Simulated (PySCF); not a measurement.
Compound: C4H12OP (charge +1).
Numbering: `[CH3:1][O:2][CH2:3][CH2:4][PH2+:5][CH3:6]` (hydrogens: H7, H8, H9 on C1; H10, H11 on C3; H12, H13 on C4; H14, H15 on P5; H16, H17, H18 on C6)

The same species was optimised twice, with GFN2-xTB and with PBE0-D3(BJ)/def2-SVP (PySCF), and the same property calculations (PySCF, gas phase) were run on both structures.

```tsv
coordinate	GFN2-xTB	PBE0-D3(BJ)/def2-SVP	change
O2–C3 (Å)	1.418	1.397	-0.021
C4–P5 (Å)	1.826	1.813	-0.013
C1–O2 (Å)	1.419	1.412	-0.007
P5–C6 (Å)	1.801	1.795	-0.006
C3–C4 (Å)	1.528	1.523	-0.005
C3–C4–P5 (°)	103.5	109.0	+5.5
O2–C3–C4 (°)	101.1	105.6	+4.5
C4–P5–C6 (°)	117.3	114.6	-2.7
C1–O2–C3 (°)	116.0	115.0	-1.0
C1–O2–C3–C4 (°)	176	-176	+8
O2–C3–C4–P5 (°)	-12	-35	-23
C3–C4–P5–C6 (°)	-70	-54	+16
```

Rotational constants: A = 3914, B = 2149, C = 1644 MHz (GFN2-xTB) against A = 4313, B = 1777, C = 1489 MHz (PBE0-D3(BJ)/def2-SVP). Point groups within 0.08 Å: C1 and C1.

On the GFN2-xTB structure: lowest singlet, TDDFT (eV) 7.58 [CAM-B3LYP/def2-SVPD]; lowest triplet, Tamm–Dancoff (eV) 7.40 [CAM-B3LYP/def2-SVPD]; isotropic polarisability (au) 70.8 [CAM-B3LYP/def2-SVPD]; HOMO (eV) -13.85 [CAM-B3LYP/def2-SVPD]; LUMO (eV) -3.08 [CAM-B3LYP/def2-SVPD]; HOMO (eV) -12.36 [PBE0/pcSseg-1]; LUMO (eV) -3.80 [PBE0/pcSseg-1]; GIAO shielding of C1 (ppm) 125.2 [PBE0/pcSseg-1]; GIAO shielding of O2 (ppm) 272.5 [PBE0/pcSseg-1]; GIAO shielding of C3 (ppm) 124.2 [PBE0/pcSseg-1]; GIAO shielding of C4 (ppm) 156.3 [PBE0/pcSseg-1]; GIAO shielding of P5 (ppm) 403.4 [PBE0/pcSseg-1]; GIAO shielding of C6 (ppm) 180.5 [PBE0/pcSseg-1].

Task: What do these properties become on the PBE0-D3(BJ)/def2-SVP structure?

Result: 
```csv
property,level,on GFN2-xTB,on PBE0-D3(BJ)/def2-SVP,change
"lowest singlet, TDDFT (eV)",CAM-B3LYP/def2-SVPD,7.58,7.24,-0.34
"lowest triplet, Tamm–Dancoff (eV)",CAM-B3LYP/def2-SVPD,7.40,7.07,-0.33
isotropic polarisability (au),CAM-B3LYP/def2-SVPD,70.8,72.0,+1.2
HOMO (eV),CAM-B3LYP/def2-SVPD,-13.85,-13.37,+0.48
LUMO (eV),CAM-B3LYP/def2-SVPD,-3.08,-3.25,-0.17
"energy, GFN2-xTB geometry as zero (kcal/mol)",CAM-B3LYP/def2-SVPD,0.0,-5.3,-5.3
HOMO (eV),PBE0/pcSseg-1,-12.36,-11.86,+0.50
LUMO (eV),PBE0/pcSseg-1,-3.80,-4.02,-0.22
"energy, GFN2-xTB geometry as zero (kcal/mol)",PBE0/pcSseg-1,0.0,-4.3,-4.3
GIAO shielding of C1 (ppm),PBE0/pcSseg-1,125.2,123.7,-1.5
GIAO shielding of O2 (ppm),PBE0/pcSseg-1,272.5,306.8,+34.3
GIAO shielding of C3 (ppm),PBE0/pcSseg-1,124.2,122.3,-1.9
GIAO shielding of C4 (ppm),PBE0/pcSseg-1,156.3,163.4,+7.1
GIAO shielding of P5 (ppm),PBE0/pcSseg-1,403.4,374.6,-28.8
GIAO shielding of C6 (ppm),PBE0/pcSseg-1,180.5,185.5,+5.0
```

The heavy atoms differ by 0.204 Å rms after alignment. Among bonds between heavy atoms O2–C3 changes most (-0.021 Å). Changes are differences of the printed values. Neither structure is proved a minimum here. The structure is a single PBE0-D3(BJ)/def2-SVP conformer in the gas phase; no vibrational or solvent corrections.

Shape of the structure used: `[CH3:1][O:2][CH2:3][CH2:4][PH2+:5][CH3:6]`: C1–O2–C3–C4 -176°, O2–C3–C4–P5 -35°, C3–C4–P5–C6 -54°.

Wall time of the runs with 18 atoms in the input: PBE0/pcSseg-1 NMR shielding (2 runs), 18 to 26 s each; PBE0-D3(BJ)/def2-SVP geometry optimisation, 1.7 min; TDDFT CAM-B3LYP/def2-SVPD (2 runs), 1.9 to 2.3 min each. They ran on one thread of AMD EPYC 9R14 or Arm Neoverse V1 (where recorded). The times give a sense of scale, and aren't a controlled comparison. Some hosts were shared, so the times are rough.
